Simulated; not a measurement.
# Nudged elastic band run: C2H2O3

input.yaml

```yaml
crystal:
  periodic: [false, false, false]
  atoms:
    - { symbol: O, position_ang: [0.789975, -1.831507, 1.404699] }
    - { symbol: C, position_ang: [0.38154, -1.021703, 0.661599] }
    - { symbol: C, position_ang: [-0.071775, -0.089985, -0.162334] }
    - { symbol: O, position_ang: [-1.392051, 0.271616, -0.105379] }
    - { symbol: O, position_ang: [0.710172, 0.315869, -1.211637] }
    - { symbol: H, position_ang: [-1.469131, 1.117055, 0.362261] }
    - { symbol: H, position_ang: [1.11257, 1.170554, -0.99491] }
basis:
  gaussian: { orbitals: "6-31G*" }
hamiltonian:
  xc: pbe0
  dispersion: d4
neb:
  order_check: false
  images: 9
  f_tol: 0.03
  max_iterations: 60
  final_atoms:
    - { symbol: O, position_ang: [1.61542427, -2.53169648, 1.33352447] }
    - { symbol: C, position_ang: [1.7672548, -1.59557673, 0.71031548] }
    - { symbol: C, position_ang: [-0.32500994, 0.58821295, -0.32618967] }
    - { symbol: O, position_ang: [-0.98538141, 1.60860385, -0.88212404] }
    - { symbol: O, position_ang: [-0.83395796, -0.29037488, 0.32032776] }
    - { symbol: H, position_ang: [-1.92529136, 1.48719124, -0.65732961] }
    - { symbol: H, position_ang: [0.74826159, 0.66553905, -0.5442254] }
  initial_path:
    images:
      - { positions_ang: [[0.789975, -1.831507, 1.404699], [0.38154, -1.021703, 0.661599], [-0.071775, -0.089985, -0.162334], [-1.392051, 0.271616, -0.105379], [0.710172, 0.315869, -1.211637], [-1.469131, 1.117055, 0.362261], [1.11257, 1.170554, -0.99491]] }
      - { positions_ang: [[0.85299915, -1.83598752, 1.32803076], [0.40346754, -0.99329578, 0.64168836], [-0.07733779, -0.03591481, -0.12361465], [-1.38323538, 0.28747119, -0.0532008], [0.70355907, 0.47916962, -1.0912464], [-1.49408113, 1.13348486, 0.22900042], [1.05592853, 0.89697144, -0.97635869]] }
      - { positions_ang: [[0.9160233, -1.84046804, 1.25136253], [0.42539508, -0.96488856, 0.62177771], [-0.08290058, 0.01815538, -0.0848953], [-1.37441976, 0.30332637, -0.0010226], [0.69694615, 0.64247024, -0.9708558], [-1.51903125, 1.14991472, 0.09573984], [0.99928705, 0.62338889, -0.95780738]] }
      - { positions_ang: [[0.97904745, -1.84494856, 1.17469429], [0.44732262, -0.93648134, 0.60186707], [-0.08846336, 0.07222557, -0.04617595], [-1.36560413, 0.31918156, 0.0511556], [0.69033322, 0.80577086, -0.8504652], [-1.54398138, 1.16634458, -0.03752075], [0.94264558, 0.34980633, -0.93925607]] }
      - { positions_ang: [[1.0420716, -1.84942909, 1.09802605], [0.46925016, -0.90807412, 0.58195643], [-0.09402615, 0.12629576, -0.0074566], [-1.35678851, 0.33503675, 0.1033338], [0.6837203, 0.96907148, -0.7300746], [-1.56893151, 1.18277444, -0.17078133], [0.88600411, 0.07622377, -0.92070476]] }
      - { positions_ang: [[1.10509575, -1.85390961, 1.02135782], [0.4911777, -0.87966689, 0.56204579], [-0.09958894, 0.18036596, 0.03126275], [-1.34797289, 0.35089193, 0.155512], [0.67710737, 1.13237209, -0.609684], [-1.59388163, 1.1992043, -0.30404191], [0.82936263, -0.19735878, -0.90215345]] }
      - { positions_ang: [[1.20716146, -1.98946698, 1.08379115], [0.74639312, -1.02284886, 0.59169973], [-0.14467314, 0.26193535, -0.04022773], [-1.27545459, 0.60243432, -0.05201521], [0.37489431, 0.8478227, -0.42368165], [-1.66016358, 1.25680169, -0.37469945], [0.81314243, -0.02477922, -0.83056784]] }
      - { positions_ang: [[1.30922716, -2.12502436, 1.14622448], [1.00160854, -1.16603083, 0.62135367], [-0.18975734, 0.34350475, -0.11171822], [-1.2029363, 0.8539767, -0.25954242], [0.07268124, 0.56327331, -0.23767929], [-1.72644553, 1.31439908, -0.44535699], [0.79692222, 0.14780035, -0.75898223]] }
      - { positions_ang: [[1.41129286, -2.26058173, 1.20865781], [1.25682396, -1.3092128, 0.65100761], [-0.23484154, 0.42507415, -0.1832087], [-1.130418, 1.10551908, -0.46706962], [-0.22953183, 0.27872391, -0.05167694], [-1.79272747, 1.37199646, -0.51601453], [0.78070201, 0.32037992, -0.68739662]] }
      - { positions_ang: [[1.51335856, -2.3961391, 1.27109114], [1.51203938, -1.45239476, 0.68066154], [-0.27992574, 0.50664355, -0.25469918], [-1.0578997, 1.35706147, -0.67459683], [-0.53174489, -0.00582548, 0.13432541], [-1.85900942, 1.42959385, -0.58667207], [0.7644818, 0.49295948, -0.61581101]] }
      - { positions_ang: [[1.61542427, -2.53169648, 1.33352447], [1.7672548, -1.59557673, 0.71031548], [-0.32500994, 0.58821295, -0.32618967], [-0.98538141, 1.60860385, -0.88212404], [-0.83395796, -0.29037488, 0.32032776], [-1.92529136, 1.48719124, -0.65732961], [0.74826159, 0.66553905, -0.5442254]] }
```

Command:

```bash
$ dft run input.yaml --threads 1 --pin off --max-ram 2048MiB --backend cpu --events-out ev --progress --plain --runs-dir out
```

Output, in part (warnings, iteration lines):

```
NEB end point (image 0): max|allowed force component| = 6.205e-3 eV/Å (the criterion of neb.relax_end_points is 1.000e-2)
NEB end point (image 10): max|allowed force component| = 7.229e-3 eV/Å (the criterion of neb.relax_end_points is 1.000e-2)
NEB iter   1: max|band force component| = 8.562e3 eV/Å  barrier→ = 1334.3992 eV  barrier← = 1336.1320 eV  Δτ_max = 0.2000 Å  (315 SCF iters)
NEB iter   2: max|band force component| = 2.119e3 eV/Å  barrier→ = 479.4557 eV  barrier← = 481.1884 eV  Δτ_max = 0.2000 Å  (387 SCF iters)
NEB iter   3: max|band force component| = 1.431e3 eV/Å  barrier→ = 355.1563 eV  barrier← = 356.8891 eV  Δτ_max = 0.2000 Å  (348 SCF iters)
NEB iter   4: max|band force component| = 9.074e2 eV/Å  barrier→ = 209.7872 eV  barrier← = 211.5200 eV  Δτ_max = 0.1833 Å  (348 SCF iters)
NEB iter   5: max|band force component| = 5.817e2 eV/Å  barrier→ = 123.4990 eV  barrier← = 125.2317 eV  Δτ_max = 0.1899 Å  (325 SCF iters)
NEB iter   6: max|band force component| = 5.365e2 eV/Å  barrier→ = 118.6525 eV  barrier← = 120.3852 eV  Δτ_max = 0.1030 Å  (322 SCF iters)
NEB iter   7: max|band force component| = 3.346e2 eV/Å  barrier→ = 75.5715 eV  barrier← = 77.3042 eV  Δτ_max = 0.1050 Å  (319 SCF iters)
NEB iter   8: max|band force component| = 1.745e2 eV/Å  barrier→ = 44.6142 eV  barrier← = 46.3469 eV  Δτ_max = 0.1027 Å  (306 SCF iters)
NEB iter   9: max|band force component| = 1.171e2 eV/Å  barrier→ = 30.4557 eV  barrier← = 32.1884 eV  Δτ_max = 0.2000 Å  (307 SCF iters)
NEB iter  10: max|band force component| = 7.154e1 eV/Å  barrier→ = 20.8212 eV  barrier← = 22.5540 eV  Δτ_max = 0.2000 Å  (326 SCF iters)
NEB iter  11: max|band force component| = 6.288e1 eV/Å  barrier→ = 15.1662 eV  barrier← = 16.8990 eV  Δτ_max = 0.2000 Å  (328 SCF iters)
NEB iter  12: max|band force component| = 2.419e1 eV/Å  barrier→ = 7.6612 eV  barrier← = 9.3940 eV  Δτ_max = 0.1986 Å  (323 SCF iters)
NEB iter  13: max|band force component| = 1.906e1 eV/Å  barrier→ = 6.1608 eV  barrier← = 7.8935 eV  Δτ_max = 0.1986 Å  (317 SCF iters)
NEB iter  14: max|band force component| = 1.363e1 eV/Å  barrier→ = 3.8660 eV  barrier← = 5.5988 eV  Δτ_max = 0.1970 Å  (328 SCF iters)
NEB iter  15: max|band force component| = 7.586e0 eV/Å  barrier→ = 2.3368 eV  barrier← = 4.0695 eV  Δτ_max = 0.2000 Å  (315 SCF iters)
NEB iter  16: max|band force component| = 5.841e0 eV/Å  barrier→ = 2.2601 eV  barrier← = 3.9929 eV  Δτ_max = 0.1963 Å  (322 SCF iters)
NEB iter  17: max|band force component| = 4.718e0 eV/Å  barrier→ = 1.4678 eV  barrier← = 3.2005 eV  Δτ_max = 0.2000 Å  (323 SCF iters)
NEB iter  18: max|band force component| = 5.459e0 eV/Å  barrier→ = 1.6437 eV  barrier← = 3.3764 eV  Δτ_max = 0.1007 Å  (325 SCF iters)
NEB iter  19: max|band force component| = 3.214e0 eV/Å  barrier→ = 1.7552 eV  barrier← = 3.4879 eV  Δτ_max = 0.1010 Å  (290 SCF iters)
NEB iter  20: max|band force component| = 2.671e0 eV/Å  barrier→ = 1.5874 eV  barrier← = 3.3202 eV  Δτ_max = 0.1013 Å  (281 SCF iters)
NEB iter  21: max|band force component| = 1.483e0 eV/Å  barrier→ = 1.2197 eV  barrier← = 2.9525 eV  Δτ_max = 0.1009 Å  (291 SCF iters)
NEB iter  22: max|band force component| = 1.706e0 eV/Å  barrier→ = 1.0493 eV  barrier← = 2.7820 eV  Δτ_max = 0.1018 Å  (279 SCF iters)
NEB iter  23: max|band force component| = 1.334e0 eV/Å  barrier→ = 0.9026 eV  barrier← = 2.6353 eV  Δτ_max = 0.1001 Å  (278 SCF iters)
NEB iter  24: max|band force component| = 1.803e0 eV/Å  barrier→ = 0.7587 eV  barrier← = 2.4915 eV  Δτ_max = 0.1012 Å  (280 SCF iters)
NEB iter  25: max|band force component| = 9.977e-1 eV/Å  barrier→ = 0.6530 eV  barrier← = 2.3857 eV  Δτ_max = 0.2000 Å  (279 SCF iters)
NEB iter  26: max|band force component| = 2.922e0 eV/Å  barrier→ = 0.8237 eV  barrier← = 2.5564 eV  Δτ_max = 0.1005 Å  (305 SCF iters)
NEB iter  27: max|band force component| = 1.805e0 eV/Å  barrier→ = 1.0354 eV  barrier← = 2.7682 eV  Δτ_max = 0.2000 Å  (274 SCF iters)
NEB iter  28: max|band force component| = 2.405e0 eV/Å  barrier→ = 1.4616 eV  barrier← = 3.1944 eV  Δτ_max = 0.1006 Å  (296 SCF iters)
NEB iter  29: max|band force component| = 2.477e0 eV/Å  barrier→ = 1.3752 eV  barrier← = 3.1080 eV  Δτ_max = 0.0504 Å  (280 SCF iters)
NEB iter  30: max|band force component| = 1.815e0 eV/Å  barrier→ = 1.1427 eV  barrier← = 2.8754 eV  Δτ_max = 0.0503 Å  (287 SCF iters)
NEB iter  31: max|band force component| = 1.402e0 eV/Å  barrier→ = 1.0038 eV  barrier← = 2.7365 eV  Δτ_max = 0.1008 Å  (278 SCF iters)
NEB iter  32: max|band force component| = 1.912e0 eV/Å  barrier→ = 0.8459 eV  barrier← = 2.5787 eV  Δτ_max = 0.2000 Å  (273 SCF iters)
NEB iter  33: max|band force component| = 3.142e0 eV/Å  barrier→ = 0.9444 eV  barrier← = 2.6772 eV  Δτ_max = 0.1012 Å  (296 SCF iters)
NEB iter  34: max|band force component| = 2.641e0 eV/Å  barrier→ = 1.1031 eV  barrier← = 2.8358 eV  Δτ_max = 0.2000 Å  (274 SCF iters)
NEB iter  35: max|band force component| = 3.285e0 eV/Å  barrier→ = 1.6306 eV  barrier← = 3.3633 eV  Δτ_max = 0.2000 Å  (294 SCF iters)
NEB iter  36: max|band force component| = 3.585e0 eV/Å  barrier→ = 1.7107 eV  barrier← = 3.4435 eV  Δτ_max = 0.2000 Å  (313 SCF iters)
NEB iter  37: max|band force component| = 4.300e0 eV/Å  barrier→ = 1.3219 eV  barrier← = 3.0547 eV  Δτ_max = 0.1015 Å  (308 SCF iters)
NEB iter  38: max|band force component| = 3.184e0 eV/Å  barrier→ = 1.0206 eV  barrier← = 2.7534 eV  Δτ_max = 0.2000 Å  (271 SCF iters)
NEB iter  39: max|band force component| = 1.704e0 eV/Å  barrier→ = 0.5614 eV  barrier← = 2.2941 eV  Δτ_max = 0.2000 Å  (316 SCF iters)
NEB iter  40: max|band force component| = 1.087e0 eV/Å  barrier→ = 0.4451 eV  barrier← = 2.1778 eV  Δτ_max = 0.2000 Å  (303 SCF iters)
NEB iter  41: max|band force component| = 1.364e0 eV/Å  barrier→ = 0.4383 eV  barrier← = 2.1711 eV  Δτ_max = 0.1870 Å  (300 SCF iters)
NEB iter  42: max|band force component| = 1.166e0 eV/Å  barrier→ = 0.4258 eV  barrier← = 2.1586 eV  Δτ_max = 0.2000 Å  (289 SCF iters)
NEB iter  43: max|band force component| = 9.472e-1 eV/Å  barrier→ = 0.4725 eV  barrier← = 2.2052 eV  Δτ_max = 0.2000 Å  (294 SCF iters)
NEB iter  44: max|band force component| = 7.417e-1 eV/Å  barrier→ = 0.4406 eV  barrier← = 2.1733 eV  Δτ_max = 0.2000 Å  (281 SCF iters)
NEB iter  45: max|band force component| = 7.093e-1 eV/Å  barrier→ = 0.5989 eV  barrier← = 2.3317 eV  Δτ_max = 0.2000 Å  (282 SCF iters)
NEB iter  46: max|band force component| = 1.191e0 eV/Å  barrier→ = 0.8290 eV  barrier← = 2.5617 eV  Δτ_max = 0.2000 Å  (294 SCF iters)
NEB iter  47: max|band force component| = 1.437e0 eV/Å  barrier→ = 0.7793 eV  barrier← = 2.5120 eV  Δτ_max = 0.2000 Å  (285 SCF iters)
NEB iter  48: max|band force component| = 1.713e0 eV/Å  barrier→ = 0.8377 eV  barrier← = 2.5705 eV  Δτ_max = 0.1986 Å  (292 SCF iters)
NEB iter  49: max|band force component| = 1.889e0 eV/Å  barrier→ = 1.6708 eV  barrier← = 3.4036 eV  Δτ_max = 0.1997 Å  (286 SCF iters)
NEB iter  50: max|band force component| = 2.103e0 eV/Å  barrier→ = 1.9153 eV  barrier← = 3.6481 eV  Δτ_max = 0.1972 Å  (287 SCF iters)
NEB iter  51: max|band force component| = 1.572e0 eV/Å  barrier→ = 2.2739 eV  barrier← = 4.0067 eV  Δτ_max = 0.1998 Å  (291 SCF iters)
NEB iter  52: max|band force component| = 1.594e0 eV/Å  barrier→ = 2.3500 eV  barrier← = 4.0827 eV  Δτ_max = 0.1959 Å  (300 SCF iters)
NEB iter  53: max|band force component| = 1.667e0 eV/Å  barrier→ = 2.2722 eV  barrier← = 4.0050 eV  Δτ_max = 0.1009 Å  (289 SCF iters)
NEB iter  54: max|band force component| = 1.623e0 eV/Å  barrier→ = 2.1163 eV  barrier← = 3.8490 eV  Δτ_max = 0.1007 Å  (288 SCF iters)
NEB iter  55: max|band force component| = 1.429e0 eV/Å  barrier→ = 1.8580 eV  barrier← = 3.5908 eV  Δτ_max = 0.0999 Å  (282 SCF iters)
NEB iter  56: max|band force component| = 1.105e0 eV/Å  barrier→ = 1.6849 eV  barrier← = 3.4176 eV  Δτ_max = 0.1994 Å  (287 SCF iters)
NEB iter  57: max|band force component| = 1.296e0 eV/Å  barrier→ = 1.5124 eV  barrier← = 3.2451 eV  Δτ_max = 0.2000 Å  (294 SCF iters)
NEB iter  58: max|band force component| = 2.177e0 eV/Å  barrier→ = 1.5054 eV  barrier← = 3.2382 eV  Δτ_max = 0.1015 Å  (295 SCF iters)
NEB iter  59: max|band force component| = 1.223e0 eV/Å  barrier→ = 1.6249 eV  barrier← = 3.3576 eV  Δτ_max = 0.1013 Å  (282 SCF iters)
NEB iter  60: max|band force component| = 8.631e-1 eV/Å  barrier→ = 1.5315 eV  barrier← = 3.2642 eV  Δτ_max = 0.1014 Å  (292 SCF iters)
Error: NEB band did not converge after 60 iterations: max|band force component| = 8.63e-1 eV/Å (threshold 3.0e-2); raise `neb.max_iterations` in a new run, which can start from the last band evaluated (`neb.initial_path`, with `crystal.atoms` and `neb.final_atoms` set to its first and last images), …
```

The run ended unconverged. The band didn't meet its force threshold, so its energies are provisional: the largest band force was still 0.86 eV/Å, and over the last iterations the top moved between 1.51 and 1.62 eV. Neighbouring images lie up to 1.8 Å apart, so the band is torn or far too coarse. The orbitals stay closed-shell, which can raise the energy where a bond breaks towards radicals; this wasn't checked here.

Final band (atoms are numbered from 1 in the order of the input):

```
image  path coordinate (Å)  energy (eV)  C2–C3 (Å)  O5–H7 (Å)  C3–H7 (Å)
    0                 0.00         0.00       1.32       0.97       1.92
    1                 1.56         0.47       1.43       0.97       1.95
    2                 3.11         0.37       3.37       0.97       1.86
    3                 4.67         0.40       3.11       0.97       1.87
    4                 6.22         0.30       2.85       0.97       1.85
    5                 7.78         0.27       3.29       0.97       1.86
    6                 9.34         0.40       4.03       0.97       1.85
    7                10.90         1.53       3.60       0.96       1.79
    8                12.53         1.23       3.93       0.99       1.82
    9                14.37        -1.57       3.83       2.01       1.09
   10                16.16        -1.73       3.20       2.04       1.10
```

Run time: 20 min on 1 thread of Arm Neoverse V1 (shared host), peak memory 0.17 GiB.
